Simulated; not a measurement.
`NC1(F)C=C1` + CH₃OH → `COC1(F)C=C1` + NH₃  (substitution at a C–N bond)

Computed with an electronic-structure code on PBE0-D4/def2-TZVP structures; ΔE is electronic, products minus reactants. CCSD(T)/CBS adds triple-zeta CCSD(T) − MP2 to the extrapolated MP2 energy (def2 sets, frozen cores). This one scheme is used for every species. DFT in def2-TZVPP. B3LYP here is the variant with VWN-RPA as its local correlation; programs differ in this. Each species was taken in one conformer, which may not be the lowest.

(1) Is it downhill or uphill in electronic energy at CCSD(T)/CBS, and by how much? (An estimate is asked.)

(2) What do these levels give: r2SCAN-D4, B3LYP-D4, ωB97X-V, B2PLYP, B3LYP, HF/def2-TZVPP, MP2/def2-TZVPP, CCSD/def2-TZVPP, CCSD(T)/def2-TZVPP, MP2/def2-QZVPP, MP2/CBS(def2), CCSD/CBS(def2)? (An estimate is asked.)

Largest T1 diagnostic among the species: 0.011.

## Answers

(1) Computed: Downhill: ΔE = -0.05 eV.

(2) Computed: r2SCAN-D4 -0.08, B3LYP-D4 -0.05, ωB97X-V -0.06, B2PLYP -0.04, B3LYP -0.02, HF/def2-TZVPP -0.05, MP2/def2-TZVPP -0.05, CCSD/def2-TZVPP -0.05, CCSD(T)/def2-TZVPP -0.07, MP2/def2-QZVPP -0.04, MP2/CBS(def2) -0.04, CCSD/CBS(def2) -0.04 eV.

Wall-clock times of runs on species here (4 to 11 atoms): PBE0-D4/def2-TZVPP single point (4 runs), 0.46 to 3.2 s each; CCSD(T)/def2-TZVPP single point (4 runs), 1.6 s to 3.7 min each. They ran on 2 to 4 threads of various AMD EPYC and Arm Neoverse processors (where recorded). Some hosts were shared, and the program was a development build.
